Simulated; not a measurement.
A nudged elastic band was laid between two geometries of BFH3N (6 atoms, charge 0, multiplicity 1).

All numbers below come from an electronic-structure code, RKS PBE0-D4/def2-SVP.

| Quantity | Value |
| --- | --- |
| movable images | 7 |
| climbing image | yes |
| spring | 5.0 eV/Å² |
| optimiser | quadratic models (default) |
| start path | through a guess of the saddle point |
| force threshold | 0.05 eV/Å |
| iteration limit | 60 |
| end points | relaxed |

First end point:

```xyz
6
Properties=species:S:1:pos:R:3
B 0.146 0.021 0.040
F 0.226 -0.453 1.288
H 1.141 0.463 -0.486
N -1.077 -0.004 -0.623
H -1.922 -0.369 -0.200
H -1.192 0.342 -1.565
```

Last end point:

```xyz
6
Properties=species:S:1:pos:R:3
B -0.391 0.007 -0.239
F 2.001 -0.081 1.397
H 1.226 -0.046 0.853
N -1.533 0.034 -0.986
H -2.422 -0.313 -0.636
H -1.559 0.400 -1.935
```

(1) What changes between the two ends?

(2) What energy profile does the band end with?

(3) What is the geometry of the highest image?

Answers

(1) Bonds broken: B1–F2, B1–H3. Bonds formed: F2–H3. BFH3N becomes BH2N + FH.

(2) The forces met the threshold. The highest image is number 3 of 0 to 8, 4.73 eV above the first end and 0.15 eV above the last; the last end lies 4.58 eV above the first. Neighbouring images differ by up to 2.5 eV, so the band resolves the path poorly. A vibrational analysis at the climbing image gives one clearly imaginary mode, 721i cm⁻¹: a first-order saddle point. The orbitals stay closed-shell, which can raise the energy where a bond breaks towards radicals; this wasn't checked here.

```json
{"image": "0", "path coordinate (Å)": "0.00", "energy (eV)": "0.00", "B1–F2 (Å)": "1.34", "B1–H3 (Å)": "1.21", "F2–H3 (Å)": "2.20"}
{"image": "1", "path coordinate (Å)": "0.52", "energy (eV)": "0.46", "B1–F2 (Å)": "1.35", "B1–H3 (Å)": "1.19", "F2–H3 (Å)": "1.97"}
{"image": "2", "path coordinate (Å)": "1.04", "energy (eV)": "3.00", "B1–F2 (Å)": "1.56", "B1–H3 (Å)": "1.21", "F2–H3 (Å)": "1.50"}
{"image": "3", "path coordinate (Å)": "1.57", "energy (eV)": "4.73", "B1–F2 (Å)": "1.97", "B1–H3 (Å)": "1.44", "F2–H3 (Å)": "1.08"}
{"image": "4", "path coordinate (Å)": "2.04", "energy (eV)": "4.62", "B1–F2 (Å)": "2.43", "B1–H3 (Å)": "1.78", "F2–H3 (Å)": "0.96"}
{"image": "5", "path coordinate (Å)": "2.51", "energy (eV)": "4.60", "B1–F2 (Å)": "2.61", "B1–H3 (Å)": "1.85", "F2–H3 (Å)": "0.96"}
{"image": "6", "path coordinate (Å)": "2.99", "energy (eV)": "4.60", "B1–F2 (Å)": "2.75", "B1–H3 (Å)": "1.89", "F2–H3 (Å)": "0.95"}
{"image": "7", "path coordinate (Å)": "3.46", "energy (eV)": "4.59", "B1–F2 (Å)": "2.85", "B1–H3 (Å)": "1.93", "F2–H3 (Å)": "0.95"}
{"image": "8", "path coordinate (Å)": "3.93", "energy (eV)": "4.58", "B1–F2 (Å)": "2.90", "B1–H3 (Å)": "1.95", "F2–H3 (Å)": "0.95"}
```

(3) 
```xyz
6
Properties=species:S:1:pos:R:3
B 0.159 0.320 -0.614
F 0.568 -0.383 1.185
H 1.146 0.117 0.418
N -1.168 0.053 -0.798
H -1.727 -0.415 -0.090
H -1.657 0.308 -1.648
```

The run took 2.8 min on 1 thread of Arm Neoverse V1 (shared host), peak memory 0.11 GiB.
